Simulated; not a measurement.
Species: gallium atom, Ga, net charge 0, doublet state.

Property: ionisation energy (to the singlet state of charge +1; each state is the SCF solution reached for its spin), in eV. Correlated levels leave the core frozen unless marked. Open shells are spin-unrestricted. Spin-orbit coupling is left out. Frozen are the shells of the preceding noble gas and the d and f shells that filled before the atom's block. Non-relativistic. CBS marks a two-point X^-3 extrapolation of the correlation energy; Hartree-Fock from the larger set.

Measured: 6.00 eV (NIST ASD by pymatgen's periodic table); it holds spin-orbit and relativistic effects, which these rows lack, and core correlation, which the frozen-core levels lack.

```json
[
 {"level": "HF/def2-QZVPPD", "program": "unnamed code", "ionisation energy (eV)": "5.57", "error against measurement": "-0.43"},
 {"level": "RI-MP2/aug-cc-pVTZ", "program": "unnamed code", "ionisation energy (eV)": "5.76", "error against measurement": "-0.24"},
 {"level": "RI-MP2/CBS(def2-TZVPPD,def2-QZVPPD)", "program": "unnamed code", "ionisation energy (eV)": "5.82", "error against measurement": "-0.18"},
 {"level": "SCS-MP2/aug-cc-pVTZ", "program": "unnamed code", "ionisation energy (eV)": "5.75", "error against measurement": "-0.25"},
 {"level": "CCSD/aug-cc-pVDZ", "program": "unnamed code", "ionisation energy (eV)": "5.77", "error against measurement": "-0.23"},
 {"level": "CCSD/aug-cc-pVQZ", "program": "unnamed code", "ionisation energy (eV)": "5.85", "error against measurement": "-0.15"},
 {"level": "CCSD(T)/CBS(aug-cc-pVTZ,aug-cc-pVQZ)", "program": "unnamed code", "ionisation energy (eV)": "5.89", "error against measurement": "-0.11"}
]
```

The program is a quantum-chemistry and plane-wave code.
